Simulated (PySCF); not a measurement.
**One shape, several levels: C6H10 (SMILES C#CCCCC)**

We compute a comparison of 6 runs (B2PLYP/6-31G*, BHLYP/6-31G*, BLYP/6-31G*, M06-L/6-31G*, PBE/6-31G*, PBE0/6-31G*) of C6H10. Input form: a Python script.

Program for the calculation: PySCF 2.14.0.

1 further run of the same task is left out (set aside as unsound or not needed).

## 1. The structure to begin with

The species is C6H10 (16 atoms), meant as a singlet with charge 0. SMILES: `C#CCCCC`. The C4–C5 distance was set to 3.357 Å, away from the relaxed value. At this shape a bond of the SMILES string is far longer than usual.

Bond lengths: C1–C2 1.197 Å, C2–C3 1.449 Å, C3–C4 1.533 Å, C5–C6 1.524 Å, C1–H7 1.048 Å, C3–H8 1.094 Å, C3–H9 1.094 Å, C4–H10 1.093 Å, C4–H11 1.093 Å, C5–H12 1.092 Å, C5–H13 1.093 Å, C6–H14 1.088 Å, C6–H15 1.088 Å, C6–H16 1.088 Å. Some angles: C1–C2–C3 179.4°, C2–C3–C4 112.0°, C2–C1–H7 179.2°, C2–C3–H8 108.6°, C2–C3–H9 108.7°, C4–C3–H8 109.7°, C4–C3–H9 109.7°, C3–C4–H10 108.8°, C3–C4–H11 109.2°, C5–C6–H14 110.6°.

## 2. A single-point energy at B2PLYP/6-31G(d) (spherical functions) (run 1)

Input file job.py:

```python
from pyscf import gto, dft, mp

molecule = gto.Mole()
molecule.atom = [
    ('C', (3.273440, -1.109183, -1.814206)),
    ('C', (2.698650, -1.780763, -1.007776)),
    ('C', (1.996350, -2.601033, -0.041676)),
    ('C', (0.475870, -2.515563, -0.214336)),
    ('C', (-0.693650, 0.568000, 0.415480)),
    ('C', (-2.206440, 0.642580, 0.250090)),
    ('H', (3.783690, -0.513793, -2.510106)),
    ('H', (2.323440, -3.638343, -0.162376)),
    ('H', (2.272150, -2.272043, 0.964994)),
    ('H', (0.004220, -3.229123, 0.465994)),
    ('H', (0.212930, -2.801123, -1.235656)),
    ('H', (-0.214220, 1.276340, -0.263760)),
    ('H', (-0.426750, 0.854490, 1.435990)),
    ('H', (-2.492470, 0.385910, -0.767610)),
    ('H', (-2.700170, -0.050230, 0.928790)),
    ('H', (-2.565760, 1.646400, 0.464340)),
]
molecule.charge = 0
molecule.max_memory = 1860
molecule.spin = 0
molecule.verbose = 3
molecule.basis = '6-31g*'
molecule.build()

ks = dft.RKS(molecule)
ks.xc = '0.53*HF + 0.47*B88, 0.73*LYP'
ks.grids.level = 5
ks.conv_tol = 1e-10
ks.kernel()
if not ks.converged:
    ks = ks.newton().run(ks.mo_coeff, ks.mo_occ)

pt = mp.MP2(ks, frozen=6).run()
energy = ks.e_tot + 0.27 * pt.e_corr
print('PT2 part  %.8f' % (0.27 * pt.e_corr))
print(f'total energy: {energy:.8f} hartree')
```

On the command line:

```sh
$ OMP_NUM_THREADS=1 python job.py
```

What it wrote:

```text
converged SCF energy = -233.810985804543
E(RMP2) = -234.855475918025  E_corr = -1.04449011348142
E(SCS-RMP2) = -234.860718984167  E_corr = -1.04973317962355
PT2 part  -0.28201233
total energy: -234.09299814 hartree
```

Run time: 38 s. Hardware: 1 thread of Arm Neoverse V2, shared host; peak memory 0.55 GiB.

## 3. A single-point energy at BHLYP/6-31G(d) (spherical functions) (run 2)

Input file job.py:

```python
from pyscf import gto, dft

mol = gto.M(
    atom='''
C      3.273440    -1.109183    -1.814206
C      2.698650    -1.780763    -1.007776
C      1.996350    -2.601033    -0.041676
C      0.475870    -2.515563    -0.214336
C     -0.693650     0.568000     0.415480
C     -2.206440     0.642580     0.250090
H      3.783690    -0.513793    -2.510106
H      2.323440    -3.638343    -0.162376
H      2.272150    -2.272043     0.964994
H      0.004220    -3.229123     0.465994
H      0.212930    -2.801123    -1.235656
H     -0.214220     1.276340    -0.263760
H     -0.426750     0.854490     1.435990
H     -2.492470     0.385910    -0.767610
H     -2.700170    -0.050230     0.928790
H     -2.565760     1.646400     0.464340
''',
    max_memory=1860,
    basis='6-31g*',
    verbose=4,
)

myscf = dft.RKS(mol, xc='bhandhlyp')
myscf.grids.level = 5
myscf.conv_tol = 1e-10
myscf.kernel()
if not myscf.converged:
    myscf = myscf.newton().run(myscf.mo_coeff, myscf.mo_occ)

energy = myscf.e_tot
print(f'total energy: {energy:.8f} hartree')
```

On the command line:

```sh
$ OMP_NUM_THREADS=1 python job.py
```

What it wrote:

```text
PySCF version 2.14.0

[... 86 lines left out ...]
converged SCF energy = -234.206784530867
total energy: -234.20678453 hartree
```

It took 38 s on 1 thread of Arm Neoverse V2, shared host; peak memory 0.55 GiB.

Runs 3 to 4 aren't shown in full; the table further down has their settings and results.

## 4. A single-point energy at PBE/6-31G(d) (spherical functions) (run 5)

Input file job.py:

```python
from pyscf import gto, dft

mol = gto.Mole()
mol.atom = '''
C      6.185905    -2.096052    -3.428352
C      5.099709    -3.365154    -1.904421
C      3.772555    -4.915240    -0.078756
C      0.899264    -4.753725    -0.405036
C     -1.310809     1.073364     0.785143
C     -4.169567     1.214300     0.472602
H      7.150138    -0.970928    -4.743413
H      4.390665    -6.875472    -0.306846
H      4.293741    -4.293539     1.823574
H      0.007975    -6.102158     0.880601
H      0.402379    -5.293355    -2.335051
H     -0.404817     2.411933    -0.498434
H     -0.806441     1.614752     2.713628
H     -4.710086     0.729264    -1.450573
H     -5.102582    -0.094921     1.755159
H     -4.848584     3.111245     0.877475
'''
mol.charge = 0
mol.unit = 'bohr'
mol.basis = '6-31g*'
mol.max_memory = 1860
mol.verbose = 3
mol.build()

mf = dft.RKS(mol, xc='pbe')
mf.conv_tol = 1e-10
mf.grids.level = 5
mf.kernel()
if not mf.converged:
    mf = mf.newton().run(mf.mo_coeff, mf.mo_occ)

e_tot = mf.e_tot
print('E = %.10f Eh' % e_tot)
```

On the command line:

```sh
$ OMP_NUM_THREADS=1 python job.py
```

What it wrote:

```text
converged SCF energy = -234.060919967428
E = -234.0609199674 Eh
```

It took 53 s on 1 thread of Arm Neoverse V2, shared host; peak memory 0.55 GiB.

## 5. The energy at PBE0/6-31G(d) (spherical functions) (run 6)

Input file mol.xyz:

```xyz
16
C6H10
C      3.273440    -1.109183    -1.814206
C      2.698650    -1.780763    -1.007776
C      1.996350    -2.601033    -0.041676
C      0.475870    -2.515563    -0.214336
C     -0.693650     0.568000     0.415480
C     -2.206440     0.642580     0.250090
H      3.783690    -0.513793    -2.510106
H      2.323440    -3.638343    -0.162376
H      2.272150    -2.272043     0.964994
H      0.004220    -3.229123     0.465994
H      0.212930    -2.801123    -1.235656
H     -0.214220     1.276340    -0.263760
H     -0.426750     0.854490     1.435990
H     -2.492470     0.385910    -0.767610
H     -2.700170    -0.050230     0.928790
H     -2.565760     1.646400     0.464340
```

Input file job.py:

```python
from pyscf import gto, dft

mol = gto.M(
    atom='mol.xyz',
    max_memory=1860,
    spin=0,
    verbose=3,
    basis='6-31g*',
)

mf = dft.RKS(mol)
mf.xc = 'pbe0'
mf.grids.level = 5
mf.conv_tol = 1e-10
mf.kernel()
if not mf.converged:
    mf = mf.newton().run(mf.mo_coeff, mf.mo_occ)

e_final = mf.e_tot
print('E(%s) = %.9f' % ('PBE0', e_final))
```

On the command line:

```sh
$ OMP_NUM_THREADS=1 python job.py
```

What it wrote:

```text
converged SCF energy = -234.079257046039
E(PBE0) = -234.079257046
```

Run time: 38 s. Hardware: 1 thread of Arm Neoverse V2, shared host; peak memory 0.55 GiB.

## 6. All runs side by side

```csv
run,level,frozen core orbitals,energy (Eh),dipole moment (D),HOMO energy (eV),LUMO energy (eV),wall time
1,B2PLYP/6-31G* (spherical functions),6,-234.092998,0.93,-5.83,-1.72,38 s
2,BHLYP/6-31G* (spherical functions),–,-234.206785,0.93,-5.96,-2.03,38 s
3,BLYP/6-31G* (spherical functions),–,-234.267578,0.82,-4.46,-3.34,56 s
4,M06-L/6-31G* (spherical functions),–,-234.349141,0.90,-4.81,-3.60,2.4 min
5,PBE/6-31G* (spherical functions),–,-234.060920,0.86,-4.63,-3.50,53 s
6,PBE0/6-31G* (spherical functions),–,-234.079257,0.90,-5.40,-2.88,38 s
```

## 7. Outcome

```
            quantity          value
 run 6: total energy  -234.07926 Eh
run 6: dipole moment         0.90 D
  run 6: HOMO energy       -5.40 eV
  run 6: LUMO energy       -2.88 eV
run 6: HOMO–LUMO gap        2.52 eV
```

In words: The dipole moment (its size) runs from 0.82 D (BLYP/6-31G*) to 0.93 D (B2PLYP/6-31G*). A double hybrid's value is that of its SCF part. The HOMO–LUMO gap runs from 1.13 eV (BLYP/6-31G*) to 4.11 eV (B2PLYP/6-31G*). Totals of different functionals can't be ranked against each other. In runs 1, 2, 3, 4, 5, 6 a closed-shell determinant meets a far-stretched bond, which it describes badly. All runs together took 6.2 min, the longest 2.4 min.
